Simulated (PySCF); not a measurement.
**Assigning NMR signals**

Geometry:
```csv
atom,x (Å),y (Å),z (Å)
C1,1.796,0.030,-0.428
C2,0.711,0.201,0.303
C3,-0.597,-0.484,0.055
N4,-1.679,0.491,0.113
H5,2.718,0.542,-0.211
H6,1.813,-0.640,-1.273
H7,0.704,0.882,1.142
H8,-0.776,-1.208,0.860
H9,-0.550,-1.039,-0.897
H10,-2.574,0.038,-0.034
H11,-1.559,1.188,-0.615
```

Computational details: PBE0/pcSseg-1 with gauge-including orbitals, geometry: GFN2-xTB, J couplings at B3LYP/pcJ-1 (spin–dipole term only in couplings to heteroatoms), in PySCF 2.14.0 with density-fitted response routines (equivalent nuclei averaged, no solvent, single conformer, non-relativistic).

Shifts are taken against calculated references (same method and geometry level): 13C (σref 186.93) and 1H (σref 31.72) against TMS.

Q: Assign these signals to the numbered atoms. 13C{1H} NMR (computed): δ 150.4, 120.8, 53.3.

A: 
```tsv
δ (ppm)	atoms	environment	reason
150.4	C2	alkene CH	as expected for a trigonal carbon in a double bond
120.8	C1	terminal =CH2 carbon	as expected for a trigonal carbon in a double bond
53.3	C3	allylic sp3 CH2 bonded to N	the inductive effect lowers its shielding
```

Q: Assign these signals to the numbered atoms. 1H NMR (500 MHz, computed): δ 6.40 (ddt, J = 18.0, 11.5, 6.7 Hz, 1H), 5.46 (dt, J = 18.0, 2.0 Hz, 1H), 5.27 (dt, J = 11.5, 1.9 Hz, 1H), 3.68 (dt, J = 6.7, 2.0 Hz, 2H), 0.52 (br s, 2H).

A: 
| δ (ppm) | atoms | environment | reason |
| --- | --- | --- | --- |
| 6.40 | H7 | hydrogen on an alkene CH | olefinic region |
| 5.46 | H6 | hydrogen on a terminal =CH2 carbon | olefinic region |
| 5.27 | H5 | hydrogen on a terminal =CH2 carbon | – |
| 3.68 | H8/H9 | hydrogen on an allylic sp3 CH2 bonded to N | its carbon carries N, hence the downfield position |
| 0.52 | H10/H11 | hydrogen on an amine nitrogen | labile proton, position sensitive to the medium |

OH/NH shifts are gas-phase values; hydrogen bonding in solution moves them, usually downfield. Multiplet labels drop couplings under 1 Hz and merge nearly equal ones. Unscaled 3J(H,H) at this level run about 10 % above measured values. Shifts are as computed. Against solution values, carbons near 30 ppm lie about +3 ppm off and those near 130 ppm about +5 ppm. Of 1211 compounds with measured shifts, 218 miss one by over three times the rms of a fit or turn the order of signals round; such compounds aren't used in these exercises. Couplings across =CH–CH2 type bonds come from one rotamer and its mirror image, and can be 1–2 Hz further off. Couplings to exchangeable protons are dropped.

Wall time of the runs with 11 atoms in the input: PBE0/pcSseg-1 NMR shielding, 6.3 s; B3LYP/pcJ-1 indirect spin-spin coupling, 13 s. They ran on one thread (processor not recorded). This isn't a like-for-like benchmark.
